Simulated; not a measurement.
Consider the formal exchange of groups at a C–C bond: `COCCS` + acetylene → `C#CCOC` + CH₃SH.

Calculated with an electronic-structure code (gas phase, PBE0-D4/def2-TZVP geometries, no zero-point term in ΔE). CCSD(T)/CBS is the MP2 limit (def2-TZVPP, def2-QZVPP) plus CCSD(T) − MP2 in def2-TZVPP, frozen cores. This one scheme is used for every species. Functionals use def2-TZVPP. B3LYP here is the variant with VWN-RPA as its local correlation; programs differ in this. One conformer a species, not always the lowest.

| level | ΔE (kJ/mol) | difference from CCSD(T)/CBS |
| --- | --- | --- |
| PBE-D4 | -9.2 | -9.9 |
| r2SCAN-D4 | -6.9 | -7.6 |
| PBE0-D4 | -7.8 | -8.5 |
| B3LYP-D4 | -6.7 | -7.4 |
| ωB97X-V | -3.5 | -4.2 |
| ωB97M-V | -2.4 | -3.1 |
| B2PLYP | -6.2 | -6.9 |
| PBE | -11.7 | -12.4 |
| r2SCAN | -7.7 | -8.4 |
| PBE0 | -10.0 | -10.7 |
| B3LYP | -10.5 | -11.2 |
| HF/def2-TZVPP | -7.2 | -7.9 |
| MP2/def2-TZVPP | -1.4 | -2.1 |
| SCS-MP2/def2-TZVPP | -2.3 | -3.0 |
| CCSD/def2-TZVPP | -1.1 | -1.8 |
| CCSD(T)/def2-TZVPP | -0.5 | -1.2 |
| HF/def2-QZVPP | -7.3 | -8.0 |
| MP2/def2-QZVPP | -0.8 | -1.5 |
| SCS-MP2/def2-QZVPP | -1.7 | -2.4 |
| HF/CBS(def2) | -7.3 | -8.0 |
| MP2/CBS(def2) | -0.2 | -0.9 |
| CCSD/CBS(def2) | 0.0 | -0.7 |
| CCSD(T)/CBS | 0.7 | 0 |

Largest T1 diagnostic among the species: 0.013.

The D4 term adds +3.9 kJ/mol with B3LYP and +2.2 kJ/mol with PBE0; it sums over pairs of atoms, weighted by their polarisabilities, and B3LYP, whose exchange is more repulsive, gets the larger term. In def2-TZVPP, CCSD(T) changes the Hartree–Fock value by +6.8 kJ/mol (the triples alone add +0.6 kJ/mol) and MP2 changes it by +5.9 kJ/mol.

CCSD(T)/CBS has its own doubt, a few kJ/mol and more with outer-core shells, so smaller differences from it don't rank the levels.

Wall times of runs on species here (4 to 13 atoms): B97M-V/def2-TZVPP single point (3 runs), 0.85 to 5 s each; PBE-D4/def2-TZVPP single point (4 runs), 0.4 to 2 s each; r2SCAN-D4/def2-TZVPP single point (4 runs), 0.65 to 3 s each; PBE0-D4/def2-TZVP vibrational analysis (3 runs), 6 s to 2.2 min each; CCSD(T)/def2-QZVPP single point (2 runs), 10 to 14 s each; CCSD(T)/def2-TZVPP single point (4 runs), 1.1 to 74 s each. They ran on 2 to 4 threads of AMD EPYC 7B13 or Intel Xeon 6975P-C (where recorded). Some hosts were shared, so the times are rough. The program was a development build.
